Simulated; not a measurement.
## Molecular dynamics of CH₅F₂N

Input file:

```yaml
crystal:
  periodic: [false, false, false]
  atoms:
    - { symbol: "N", position_ang: [0.091491, -0.178705, -2.128666] }
    - { symbol: H, position_ang: [0.820997, -0.193083, -2.93897] }
    - { symbol: H, position_ang: [-0.229913, -1.136227, -1.811871] }
    - { symbol: H, position_ang: [-0.749195, 0.2239, -2.477367] }
    - { symbol: F, position_ang: [0.285865, 0.703802, 3.057452] }
    - { symbol: C, position_ang: [0.049706, 0.334155, 1.752343] }
    - { symbol: F, position_ang: [-1.13115, -0.35809, 1.694037] }
    - { symbol: H, position_ang: [-0.094947, 1.176575, 1.045237] }
    - { symbol: H, position_ang: [0.828952, -0.323934, 1.398729] }
basis:
  gaussian: { orbitals: def2-SVP }
hamiltonian:
  xc: b3lyp
md:
  timestep: 2.5
  n_steps: 40
  ensemble: nvt_nose_hoover
  temperature: 500.0
  initial_velocities: maxwell_boltzmann
  seed: 536174
  nose_hoover: { tau: 100.0, chain_length: 1 }
scf:
  lower_state_search: "off"
```

Launched with:

```bash
$ dft run input.yaml --threads 1 --pin off --max-ram 2048MiB --backend cpu --events-out ev --progress --plain --runs-dir out
```

It goes on from the last frame of an earlier run, with new velocities.

Output, in part (one step line in 2, the closing report, with atoms numbered from 0):

```
md step     0: t =     0.00 fs  T =   500.0 K  F+E_penalty+E_count = -8035.52942138 eV  E_kin = 0.452410 eV  conserved = -8035.07701138 eV  (15 SCF iters)
md step     2: t =     5.00 fs  T =   487.0 K  F+E_penalty+E_count = -8035.27497424 eV  E_kin = 0.440681 eV  conserved = -8034.83432808 eV  (18 SCF iters)
md step     4: t =    10.00 fs  T =   602.0 K  F+E_penalty+E_count = -8035.22633196 eV  E_kin = 0.544716 eV  conserved = -8034.68170084 eV  (19 SCF iters)
md step     6: t =    15.00 fs  T =   679.7 K  F+E_penalty+E_count = -8035.01043696 eV  E_kin = 0.615020 eV  conserved = -8034.39529572 eV  (19 SCF iters)
md step     8: t =    20.00 fs  T =   709.6 K  F+E_penalty+E_count = -8035.52511724 eV  E_kin = 0.642025 eV  conserved = -8034.88229952 eV  (18 SCF iters)
md step    10: t =    25.00 fs  T =  2568.1 K  F+E_penalty+E_count = -8033.42962547 eV  E_kin = 2.323712 eV  conserved = -8031.09910499 eV  (48 SCF iters)
md step    12: t =    30.00 fs  T =   455.4 K  F+E_penalty+E_count = -8031.55750305 eV  E_kin = 0.412058 eV  conserved = -8031.12454621 eV  (20 SCF iters)
md step    14: t =    35.00 fs  T =  3604.7 K  F+E_penalty+E_count = -8034.46915283 eV  E_kin = 3.261592 eV  conserved = -8031.15417873 eV  (19 SCF iters)
md step    16: t =    40.00 fs  T = 403218.3 K  F+E_penalty+E_count = -8027.25690330 eV  E_kin = 364.839961 eV  conserved = -7510.50217905 eV  (30 SCF iters)
md step    18: t =    45.00 fs  T = 22856.2 K  F+E_penalty+E_count = -8027.51990275 eV  E_kin = 20.680705 eV  conserved = -7510.64859838 eV  (21 SCF iters)
md step    20: t =    50.00 fs  T =   868.4 K  F+E_penalty+E_count = -8027.96256601 eV  E_kin = 0.785780 eV  conserved = -7510.71164472 eV  (21 SCF iters)
md step    22: t =    55.00 fs  T =    28.3 K  F+E_penalty+E_count = -8027.97197102 eV  E_kin = 0.025622 eV  conserved = -7510.71885050 eV  (24 SCF iters)
md step    24: t =    60.00 fs  T =     3.6 K  F+E_penalty+E_count = -8027.98745211 eV  E_kin = 0.003231 eV  conserved = -7510.72351178 eV  (23 SCF iters)
md step    26: t =    65.00 fs  T =     0.5 K  F+E_penalty+E_count = -8027.99072474 eV  E_kin = 0.000472 eV  conserved = -7510.72427116 eV  (16 SCF iters)
md step    28: t =    70.00 fs  T =     0.3 K  F+E_penalty+E_count = -8027.99152491 eV  E_kin = 0.000231 eV  conserved = -7510.72432533 eV  (16 SCF iters)
md step    30: t =    75.00 fs  T =     0.2 K  F+E_penalty+E_count = -8027.99227504 eV  E_kin = 0.000188 eV  conserved = -7510.72434242 eV  (15 SCF iters)
md step    32: t =    80.00 fs  T =     0.2 K  F+E_penalty+E_count = -8027.99287078 eV  E_kin = 0.000157 eV  conserved = -7510.72434485 eV  (15 SCF iters)
md step    34: t =    85.00 fs  T =     0.2 K  F+E_penalty+E_count = -8027.99343068 eV  E_kin = 0.000148 eV  conserved = -7510.72434693 eV  (15 SCF iters)
md step    36: t =    90.00 fs  T =     0.2 K  F+E_penalty+E_count = -8027.99396298 eV  E_kin = 0.000142 eV  conserved = -7510.72434796 eV  (15 SCF iters)
md step    38: t =    95.00 fs  T =     0.2 K  F+E_penalty+E_count = -8027.99447951 eV  E_kin = 0.000138 eV  conserved = -7510.72434848 eV  (15 SCF iters)
md step    40: t =   100.00 fs  T =     0.2 K  F+E_penalty+E_count = -8027.99498790 eV  E_kin = 0.000136 eV  conserved = -7510.72434870 eV  (15 SCF iters)
Total energy: -8027.99532870 eV, -295.0233867590 hartree
Atom 0 at    -0.787748    -0.659121    -1.516082 Å, force     0.078217    -0.010289    -0.027701 eV/Å
Atom 1 at    11.737199     5.191362   -12.970246 Å, force    -0.003222    -0.001493     0.002944 eV/Å
Atom 2 at    -0.930200    -0.710483    -2.541378 Å, force    -0.028133    -0.005307     0.003101 eV/Å
Atom 3 at    -0.291908     0.246383    -1.426317 Å, force    -0.029772     0.020086    -0.017599 eV/Å
Atom 4 at     0.154060     0.751588     3.128853 Å, force    -0.011476    -0.015087    -0.016694 eV/Å
Atom 5 at     0.142873     0.320804     1.845042 Å, force     0.011264    -0.014294    -0.004405 eV/Å
Atom 6 at    -1.000550    -0.352270     1.605265 Å, force    -0.019395     0.031700     0.061730 eV/Å
Atom 7 at     0.190031     1.201482     1.177527 Å, force     0.003007    -0.002128    -0.001648 eV/Å
Atom 8 at     1.001098    -0.356983     1.686627 Å, force    -0.000490    -0.003188     0.000271 eV/Å
Dipole moment:    -0.042844     0.108765    -0.177166 e Å
```

The run went to its last step. The conserved energy changed by up to 58000 meV per atom, so the integration failed: the time step of 2.5 fs is too long for the fastest motions that this run met, and the later frames carry no physical meaning.

Parted: N1–H2 1.09 → 17.95 Å. It ends as CH2F2 + H + H2N. Pairs count as bonded within 1.25 times the sum of covalent radii (0.12 Å more for H–H).

Last frame:

```xyz
9
Properties=species:S:1:pos:R:3
N -0.788 -0.659 -1.516
H 11.737 5.191 -12.970
H -0.930 -0.711 -2.541
H -0.292 0.246 -1.426
F 0.154 0.752 3.129
C 0.143 0.321 1.845
F -1.001 -0.352 1.605
H 0.190 1.202 1.177
H 1.001 -0.357 1.687
```

The run took 50 s on 1 thread of AMD EPYC 7B13 (Zen 3), on a shared host, peak memory 0.14 GiB.
